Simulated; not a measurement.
# What a trial cell of ZnCo₂ relaxes into

These are results of DFT PBE, scalar-relativistic, plane waves, PAW, not measurements.

ZnCo₂ was placed on the cubic Laves (C15) structure type (Fd-3m, No. 227), with Zn in place of Mg, Co in place of Cu, at a guessed volume.

Input of the last, converged step (default PAW datasets):

```yaml
crystal:
  lattice:
    - [0.0, 3.3330171139, 3.3330171139]
    - [3.3330171139, 0.0, 3.3330171139]
    - [3.3330171139, 3.3330171139, 0.0]
  atoms:
    - { symbol: Zn, position: [0.5, 0.5, 0.5] }
    - { symbol: Zn, position: [0.75, 0.75, 0.75] }
    - { symbol: Co, position: [0.125, 0.125, 0.125], spin: 1.61 }
    - { symbol: Co, position: [0.625, 0.125, 0.125], spin: 1.61 }
    - { symbol: Co, position: [0.125, 0.125, 0.625], spin: 1.61 }
    - { symbol: Co, position: [0.125, 0.625, 0.125], spin: 1.61 }
basis:
  ecutwfc: 420
kpoints:
  mp_grid: { grid: [10, 10, 10] }
hamiltonian:
  xc: pbe
scf:
  occupations: { method: gaussian, width: 0.1 }
output:
  forces: true
  stress: true
  eigenvalues: true
  populations: true
magnetization:
  spin_polarized: true
relax:
  adjacent_minimum: "off"
  f_tol: 0.01
  max_steps: 80
  cell: { stress_tol: 0.05 }
```

Launched as:

```bash
dft run input.yaml --threads 1 --pin off --max-ram 2560MiB --backend cpu --events-out ev --progress --plain --runs-dir out
```

It took 3.4 min on 1 thread of AMD EPYC 7R43 64-Core Processor (Zen 3) (shared host), peak memory 0.66 GiB.

The program printed at the end:

```
SCF converged after 10 iterations
Magnetization: 6.2274 μB (49.1137 up, 42.8863 down)
Absolute magnetization: 6.9898 μB (∫|ρ↑−ρ↓|, with the PAW one-centre terms)
Spin contamination: 0.1708 ħ² per cell (⟨S²⟩ above its minimum at these occupations)
Per-site moments (μB) at R_I (Å): [(-0.055543, 1.144782), (-0.055543, 1.144782), (1.638694, 0.976273), (1.638694, 0.976273), (1.638694, 0.976273), (1.638694, 0.976273)]
Free energy (F): -27141.834067 eV
Harris-Foulkes:  -27141.834067 eV  (|F-HF|=7.28e-12)
Internal energy: -27141.804157 eV  (E = F + TS)
E sigma→0 (E₀):  -27141.819112 eV
Entropy (-TS):   -0.029911 eV (-4.985 meV/atom)
Fermi energy:    15.209235 eV
--- Per-component energies (eV) ---
  E_band       = -1010.278650
  E_kinetic    = 2077.458369
  E_local      = -15879.294111  (includes V_loc(G=0)·N_el)
  E_nonlocal   = 3047.402465
  E_hartree    = 6710.359354
  E_xc         = -909.654099
  E_vxc        = -923.680463  (∫ρ·V_xc dr)
  E_paw        = -9718.782230  (= ΣΔE_a)
  E_vpaw       = -2752.882650  (= ΣTr[D̂ρ^β])
  E_aug_tail   = -0.000453  (compensation charges beyond the density's cutoff)
  E_ewald      = -12469.293451
  E_smearing   = -0.029911  (= −TS)
  E_closure    =  0.000000  (closes the sum)
  Σ components = -27141.834067   (vs F -27141.834067, Δ=0.00e0)
--- Forces (eV/Å), atoms counted from 1 ---
  atom   1  Zn     0.00000000     0.00000000     0.00000000
  atom   2  Zn     0.00000000     0.00000000     0.00000000
  atom   3  Co     0.00000000     0.00000000     0.00000000
  atom   4  Co     0.00000000     0.00000000     0.00000000
  atom   5  Co     0.00000000     0.00000000     0.00000000
  atom   6  Co     0.00000000     0.00000000     0.00000000
  max |Σ_I F_I| component: 8.10e-18 eV/Å
--- Stress (GPa, compression-positive) ---
        0.030014       0.000000       0.000000
        0.000000       0.030014       0.000000
        0.000000       0.000000       0.030014
  P = ⅓ Tr σ = 0.0300 GPa (0.300 kbar)
  k-point 0 ↑: bands = ["-80.9323", "-80.8638", "-80.8638", "-80.8638", "-44.6188", "-44.3019", "-44.3019", "-44.3019", "-44.1296", "-44.1296", "-44.0421", "-44.0421", "-44.0421", "-43.9775", "-43.9775", "-43.9775", "5.7407", "8.0396", "8.0396", "8.0396", "8.0600", "8.0600", "8.3549", "8.3549", "8.3549", "8.4669", "8.4669", "9.3675", "10.7305", "10.7305", "10.7305", "11.4286", "11.4286", "11.4286", "11.7525", "11.7525", "13.5889", "13.5889", "13.5889", "13.6341", "13.6341", "13.6341", "13.7225", "13.7225", "14.9875", "14.9875", "14.9875", "15.4013", "16.1088", "16.1088", "16.1088", "19.3027", "19.4651", "19.4970", "19.4970", "19.4970", "20.4776", "20.4776", "23.5929", "23.5929"]
  k-point 1 ↑: bands = ["-80.9311", "-80.8651", "-80.8638", "-80.8638", "-44.6117", "-44.3032", "-44.2995", "-44.2995", "-44.1281", "-44.1281", "-44.0481", "-44.0428", "-44.0428", "-43.9808", "-43.9808", "-43.9775", "5.8478", "8.0050", "8.0050", "8.0490", "8.1004", "8.1004", "8.3231", "8.3460", "8.3460", "8.4701", "8.4701", "9.4210", "10.7290", "10.7788", "10.7788", "11.3637", "11.4683", "11.4683", "11.7727", "11.7727", "13.4860", "13.5421", "13.5421", "13.5853", "13.6204", "13.6204", "13.6722", "13.6722", "14.7905", "14.7905", "14.9875", "15.1458", "15.7576", "16.2770", "16.2770", "18.9575", "19.1951", "19.1951", "19.6893", "20.4720", "20.7360", "20.7360", "24.0076", "24.0076"]
  k-point 2 ↑: bands = ["-80.9276", "-80.8686", "-80.8638", "-80.8638", "-44.5923", "-44.3073", "-44.2931", "-44.2931", "-44.1233", "-44.1233", "-44.0642", "-44.0454", "-44.0454", "-43.9895", "-43.9895", "-43.9775", "6.1639", "7.9793", "7.9793", "8.0660", "8.1366", "8.1366", "8.2526", "8.3325", "8.3325", "8.4724", "8.4724", "9.5613", "10.7049", "10.9169", "10.9169", "11.1628", "11.5651", "11.5651", "11.8550", "11.8550", "13.1120", "13.3115", "13.3115", "13.5705", "13.5705", "13.5760", "13.6443", "13.6443", "14.0793", "14.4269", "14.4269", "14.9874", "15.8715", "16.4607", "16.4607", "18.4954", "18.8268", "18.8268", "20.1898", "21.2201", "21.2201", "22.2891", "25.0781", "25.0781"]
  k-point 46 ↓: bands = ["-78.9270", "-78.9270", "-78.8909", "-78.8909", "-42.4356", "-42.4356", "-42.2725", "-42.2725", "-42.2206", "-42.2206", "-42.1979", "-42.1979", "-42.1392", "-42.1392", "-42.1155", "-42.1155", "7.8776", "7.8776", "8.0495", "8.0495", "8.1853", "8.1853", "8.2298", "8.2298", "8.5141", "8.5141", "9.6067", "9.6067", "10.5203", "10.5203", "12.6291", "12.6291", "12.9396", "12.9396", "13.1421", "13.1421", "13.7296", "13.7296", "13.9584", "13.9584", "14.5333", "14.5333", "14.8928", "14.8928", "15.3166", "15.3166", "15.7331", "15.7331", "16.1179", "16.1179", "18.5967", "18.5967", "20.7107", "20.7107", "25.0652", "25.0652", "25.3782", "25.3782", "26.3042", "26.3042"]
--- Relaxed structure (3 steps of the walk, 3 accepted, 1 SCFs on fresh bases) ---
  F+E_penalty+E_count = -27141.83406705 eV   max|allowed force component| = 1.831e-17 eV/Å   (the final SCF, on the basis selected at the relaxed cell)
  cell:  # Å, volume = 74.9924 Å³
    - [0.000000, 3.347052, 3.347052]
    - [3.347052, 0.000000, 3.347052]
    - [3.347052, 3.347052, 0.000000]
  atoms:
    - { symbol: Zn, position: [0.5, 0.5, 0.5] }
    - { symbol: Zn, position: [0.75, 0.75, 0.75] }
    - { symbol: Co, position: [0.125, 0.125, 0.125] }
    - { symbol: Co, position: [0.625, 0.125, 0.125] }
    - { symbol: Co, position: [0.125, 0.125, 0.625] }
    - { symbol: Co, position: [0.125, 0.625, 0.125] }
--- Löwdin populations: 6 sites ---
  site symbol q [e]    m [muB]
     0     Zn     11.1423     0.0216
     1     Zn     11.1423     0.0216
     2     Co     17.0221     1.6336
     3     Co     17.0221     1.6336
     4     Co     17.0221     1.6336
     5     Co     17.0221     1.6336
  spilling = 0.017685 (of n_electrons = 92.000000)
```

Total energies depend on the potentials used, so only differences within one code and one set of settings carry meaning.

The result has space group Fd-3m (No. 227). Around Zn lie 12 Co at 2.78 Å and 4 Zn at 2.90 Å; Co has 6 Co at 2.37 Å and 6 Zn at 2.78 Å.

Against the elements it lies at 0.14 eV/atom. Energies over the elements count from the elements' standard structures at the same level, with no empirical corrections.

The k mesh leaves about 4 meV/atom of noise in metals.

Symmetry constrained the relaxation, so the result can be a saddle point.